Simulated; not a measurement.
The input, for the program:

```yaml
crystal:
  periodic: [false, false, false]
  atoms:
    - {symbol: H, position_ang: [0.000000, 0.000000, -1.127000]}
    - {symbol: H, position_ang: [0.000000, 0.000000, -0.337000]}
    - {symbol: Br, position_ang: [0.000000, 0.000000, 1.464000]}
basis:
  gaussian: {orbitals: 6-31G}
magnetization: {spin_polarized: true, initial_magnetization: 1}
correlation: {method: mp2, electrons: all}
output: {forces: true}
```

```sh
$ dft run in.yaml --threads 1 --pin off --events-out ev --progress --plain --max-ram 2393MiB
```

Output:

```
323 factors; integrals over basis functions are off by at most 9.6e-4 eV
mean field evaluation 1: about -70017.9976 eV, gradient 7.1e0 eV
mean field evaluation 2: about -70018.0142 eV, gradient 7.1e0 eV
mean field evaluation 4: about -70018.6708 eV, gradient 1.2e0 eV
mean field evaluation 8: about -70018.6941 eV, gradient 5.5e-2 eV
mean field evaluation 16: about -70017.8871 eV, gradient 4.0e-1 eV
mean field evaluation 32: about -70018.6148 eV, gradient 1.2e0 eV
mean field -70018.69420802 eV, -2573.1395517692 hartree, gradient 2.0e-6 eV, S^2 0.767158; 9 other end points of the search recorded, 0 dependent functions left out
reference -70018.69420802 eV, -2573.1395517692 hartree; 19, 18 occupied and 14, 15 virtual orbitals, 323 factors
second order -6.29837878 eV of doubles, -0.00000000 eV of singles
the calculation of the forces begins
mean field evaluation 64: about -70018.6731 eV, gradient 1.2e-1 eV
Total energy: -70024.99258680 eV, -2573.3710129201 hartree
Atom 0 at     0.000000     0.000000    -1.127000 Å, force     0.000000    -0.000000     0.570796 eV/Å
Atom 1 at     0.000000     0.000000    -0.337000 Å, force    -0.000000     0.000000    -2.178475 eV/Å
Atom 2 at     0.000000     0.000000     1.464000 Å, force     0.000000    -0.000000     1.607679 eV/Å
Dipole moment:     0.000000    -0.000000    -0.188447 e Å
```

Forces (eV/Å):
```
H    0.000  0.000  0.571
H    0.000  0.000 -2.178
Br   0.000  0.000  1.608
```

Ran on 1 thread of Arm Neoverse N1, shared host: 1.4 s wall, 0.17 GiB peak host memory.
